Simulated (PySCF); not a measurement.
The dipole of beta-butyrolactone (`C[C@H]1CC(=O)O1`) from its density and from atomic charges.

Coordinates (PBE0-D3(BJ)/def2-SVP, Å) and charges (e) from the PBE0/pcSseg-1 density (PySCF):

```json
{"atom": "C1", "x": "1.396", "y": "-0.340", "z": "0.610", "Mulliken": "-0.2147", "IAO": "-0.4242", "Hirshfeld": "-0.1166", "ESP-fitted": "-0.5877"}
{"atom": "C2", "x": "0.069", "y": "-0.590", "z": "-0.050", "Mulliken": "-0.0265", "IAO": "+0.0979", "Hirshfeld": "+0.0546", "ESP-fitted": "+0.6217"}
{"atom": "C3", "x": "-1.096", "y": "0.355", "z": "0.264", "Mulliken": "-0.3017", "IAO": "-0.3578", "Hirshfeld": "-0.0790", "ESP-fitted": "-0.7163"}
{"atom": "C4", "x": "-0.979", "y": "0.707", "z": "-1.210", "Mulliken": "+0.4657", "IAO": "+0.5375", "Hirshfeld": "+0.2025", "ESP-fitted": "+0.7987"}
{"atom": "O5", "x": "-1.524", "y": "1.416", "z": "-1.989", "Mulliken": "-0.3570", "IAO": "-0.4158", "Hirshfeld": "-0.2602", "ESP-fitted": "-0.5101"}
{"atom": "O6", "x": "0.058", "y": "-0.141", "z": "-1.435", "Mulliken": "-0.4098", "IAO": "-0.3679", "Hirshfeld": "-0.1241", "ESP-fitted": "-0.4910"}
{"atom": "H7", "x": "2.190", "y": "-0.913", "z": "0.110", "Mulliken": "+0.1401", "IAO": "+0.1565", "Hirshfeld": "+0.0522", "ESP-fitted": "+0.1638"}
{"atom": "H8", "x": "1.658", "y": "0.728", "z": "0.564", "Mulliken": "+0.1191", "IAO": "+0.1461", "Hirshfeld": "+0.0464", "ESP-fitted": "+0.1677"}
{"atom": "H9", "x": "1.363", "y": "-0.647", "z": "1.667", "Mulliken": "+0.1269", "IAO": "+0.1497", "Hirshfeld": "+0.0517", "ESP-fitted": "+0.1425"}
{"atom": "H10", "x": "-0.205", "y": "-1.657", "z": "-0.016", "Mulliken": "+0.1338", "IAO": "+0.1433", "Hirshfeld": "+0.0486", "ESP-fitted": "-0.0093"}
{"atom": "H11", "x": "-0.874", "y": "1.186", "z": "0.948", "Mulliken": "+0.1583", "IAO": "+0.1651", "Hirshfeld": "+0.0612", "ESP-fitted": "+0.2166"}
{"atom": "H12", "x": "-2.055", "y": "-0.105", "z": "0.538", "Mulliken": "+0.1658", "IAO": "+0.1697", "Hirshfeld": "+0.0627", "ESP-fitted": "+0.2034"}
```

Problem. What dipole does each set of charges give (1 e·Å = 4.803 D), and what does the density give?

Solution. The full density gives (0.95, -1.81, 4.01) D, 4.50 D in size; dipole vectors point from the negative to the positive end.

```json
{"scheme": "Mulliken", "μx": "1.27", "μy": "-1.50", "μz": "5.07", "size (D)": "5.44", "share of the full size (%)": "121", "angle to the full dipole (°)": "8"}
{"scheme": "IAO", "μx": "0.77", "μy": "-1.88", "μz": "4.52", "size (D)": "4.95", "share of the full size (%)": "110", "angle to the full dipole (°)": "4"}
{"scheme": "Hirshfeld", "μx": "0.90", "μy": "-1.39", "μz": "2.71", "size (D)": "3.18", "share of the full size (%)": "71", "angle to the full dipole (°)": "5"}
{"scheme": "ESP-fitted", "μx": "0.97", "μy": "-1.82", "μz": "4.03", "size (D)": "4.53", "share of the full size (%)": "101", "angle to the full dipole (°)": "0"}
```

Problem. Which set comes closest?

Solution. Length of the difference vector: ESP-fitted 0.03 D, IAO 0.55 D, Mulliken 1.16 D, Hirshfeld 1.36 D. Closest: ESP-fitted. The schemes that divide the density aren't constrained to reproduce the dipole.

Problem. What is left for the Hirshfeld atoms' own dipoles?

Solution. The shares of the density sum to the whole, so what Σ q r misses lies in dipoles about the nuclei. The atomic dipoles sum to (0.95, -1.81, 4.01) − (0.90, -1.39, 2.71) = (0.05, -0.42, 1.30) D, 1.36 D in size.

Problem. With the origin at the mean of the coordinates, (0.000, 0.000, 0.000) Å, which are the largest single terms, by size, of the Hirshfeld dipole along the direction of the full one?

Solution. O5 +3.33, C4 -1.53, O6 +0.72, C1 -0.55, H9 +0.50 D; all 12 atoms together +3.17 D. The single terms depend on the origin, their sum doesn't.

Problem. Give the size of the full dipole in other units.

Solution. 4.50 D = 1.771 au = 0.937 e·Å = 15.01 × 10⁻³⁰ C·m.

Geometry: PBE0-D3(BJ)/def2-SVP; no solvent, vibrations or thermal averaging.

The run behind these numbers computed NMR shieldings as well. On one thread, Arm Neoverse V1 (shared host), this took 9.8 s.
